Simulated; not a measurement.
Born–Oppenheimer molecular dynamics of H2LiOSi (5 atoms, charge 1, multiplicity 1). It starts at the highest image of a converged band. Of that band: Neighbouring images differ by up to 2.1 eV, so the band resolves the path poorly. A vibrational analysis at the climbing image gives one clearly imaginary mode, 1614i cm⁻¹: a first-order saddle point.

Theory: RKS PBE0-D4/def2-SVP.

- ensemble: NVE (velocity Verlet)
- time step: 0.5 fs
- steps asked: 200
- starting velocities drawn for: 100 K
- seed: 5813

First frame:

```xyz
5
Properties=species:S:1:pos:R:3
Li -1.712 -0.051 1.581
O -0.378 0.117 0.434
Si 0.786 0.010 -0.732
H 0.774 -1.271 -1.535
H 0.530 1.195 0.253
```

(1) What does the run give?

(2) What happens to the structure?

(3) How do temperature and energy run in time?

## Answers

(1) All steps were run.

```json
{
 "steps done": "200",
 "time covered": "100 fs",
 "mean temperature over the second half": "3438 K",
 "spread of the potential energy over the second half": "118.0 meV per atom",
 "mean potential energy of the second half above the start": "-259.2 meV per atom"
}
```

The conserved energy stayed within 1.4 meV per atom of its start (net change -0.77 meV per atom), so the integration is sound. The system heated up, since it started high on the potential surface and ran downhill. A run of 0.1 ps of so small a system gives no equilibrium averages. The orbitals stay closed-shell, which can raise the energy where a bond breaks towards radicals; this wasn't checked here. Limits of this set-up: the dipole of an ion depends on the origin.

(2) The step under study would form O2–H5 and break Si3–H5. These pairs go: O2–H5 1.42 → 2.87 Å, Si3–H5 1.56 → 1.52 Å. In the last frame they stand as before the step (other bonds may differ from the relaxed reactants and products). It ends as one piece, H2LiOSi (total charge +1). Pairs count as bonded within 1.25 times the sum of covalent radii (0.12 Å more for H–H). Another seed would give other details.

(3) 
```
time (fs)  T (K)  potential energy less start (eV)  conserved less start (meV/atom)
      0.0    100                             0.000                             0.00
      3.0     98                             0.001                             0.02
      6.0    194                            -0.036                             0.05
      9.0    686                            -0.227                             0.16
     12.0   2392                            -0.888                             0.15
     15.0   5267                            -2.006                            -0.47
     18.0   6407                            -2.449                            -0.66
     21.0   4886                            -1.858                            -0.31
     24.0   2877                            -1.077                             0.01
     27.0   2474                            -0.921                            -0.04
     30.0   2982                            -1.121                            -0.61
     33.0   3107                            -1.167                            -0.15
     36.0   3636                            -1.374                            -0.55
     39.0   2437                            -0.907                            -0.09
     42.0   2373                            -0.880                             0.23
     45.0   4845                            -1.843                            -0.65
     48.0   4884                            -1.860                            -0.87
     51.0   3904                            -1.477                            -0.43
     54.0   4168                            -1.580                            -0.43
     57.0   3057                            -1.148                            -0.20
     60.0   2247                            -0.833                            -0.07
     63.0   1969                            -0.728                            -0.58
     66.0   1653                            -0.600                             0.46
     69.0   4481                            -1.703                            -0.74
     72.0   5347                            -2.036                            -0.32
     75.0   5579                            -2.127                            -0.37
     78.0   4817                            -1.833                            -0.84
     81.0   2065                            -0.760                             0.30
     84.0   1388                            -0.502                            -0.39
     87.0    807                            -0.273                             0.20
     90.0   2432                            -0.905                            -0.14
     93.0   4542                            -1.726                            -0.68
     96.0   4716                            -1.790                            -0.04
     99.0   5437                            -2.074                            -0.90
```

Run time: 4.2 min on 1 thread of AMD EPYC 7R43 64-Core Processor (Zen 3), with other jobs on the host, peak memory 0.12 GiB.
